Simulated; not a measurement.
Results of r²SCAN (plane waves, PAW) for solid ammonia.

Run with plane-wave cutoff 560 eV, 8×8×8 k mesh, Fermi–Dirac smearing 0.01 eV, scalar-relativistic PAW data made under PBE.

Computed at the level's own relaxed cell.

```
H3N
1.0
    5.00973     0.00000     0.00000
    0.00000     5.00973     0.00000
    0.00000     0.00000     5.00973
H N
12 4
Direct
  0.72829   0.60856   0.12632
  0.22829   0.89144   0.87368
  0.62632   0.77171   0.39144
  0.10856   0.37368   0.27171
  0.12632   0.72829   0.60856
  0.87368   0.22829   0.89144
  0.37368   0.27171   0.10856
  0.39144   0.62632   0.77171
  0.60856   0.12632   0.72829
  0.89144   0.87368   0.22829
  0.27171   0.10856   0.37368
  0.77171   0.39144   0.62632
  0.79159   0.70841   0.29159
  0.29159   0.79159   0.70841
  0.20841   0.20841   0.20841
  0.70841   0.29159   0.79159
```

Question: List the 29 lowest band energies at Γ above −25 eV (eV, relative to the valence band maximum), grouping those that round alike.

Answer: At Γ: -16.47, -15.72 (×3), -6.03 (×3), -5.11 (×2), -4.83 (×3), -0.46 (×3), 0.00, 4.97, 8.01 (×3), 9.86 (×3), 12.19 (×3), 13.15 (×3).

Note: the cell comes from a level without a dispersion term, which matters for the spacing of layers, chains or molecules.
